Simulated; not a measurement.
System: hcp Mg. Method: PBEsol (PAW).

Settings: plane-wave cutoff 520 eV, 16×16×10 k mesh (along the axes of the cell as run), Fermi–Dirac smearing 0.1 eV, perturbation theory, force constants from a 4×4×2 q mesh, scalar-relativistic PAW data made under PBE.

Quasi-harmonic results against temperature at zero pressure (zero-point motion included, B isothermal):

```csv
T (K),a (Å),c (Å),α along a (10⁻⁶/K),α along c (10⁻⁶/K),B (GPa),C_P (J/K per mol of atoms)
0,3.1860,5.1735,0.00,0.00,36.4,0.00
100,3.1880,5.1768,15.45,16.72,35.9,15.82
200,3.1943,5.1882,22.60,25.14,34.9,22.68
500,3.2194,5.2333,28.64,31.59,31.2,26.71
800,3.2497,5.2871,34.23,36.74,27.0,29.06
900,3.2613,5.3071,36.61,38.90,25.6,29.98
1000,3.2737,5.3284,39.41,41.45,24.0,31.03
```

The crystal is taken as a harmonic solid at every temperature: melting, phase changes and anharmonicity beyond the change of volume are not seen, nor the electrons' share in a metal.
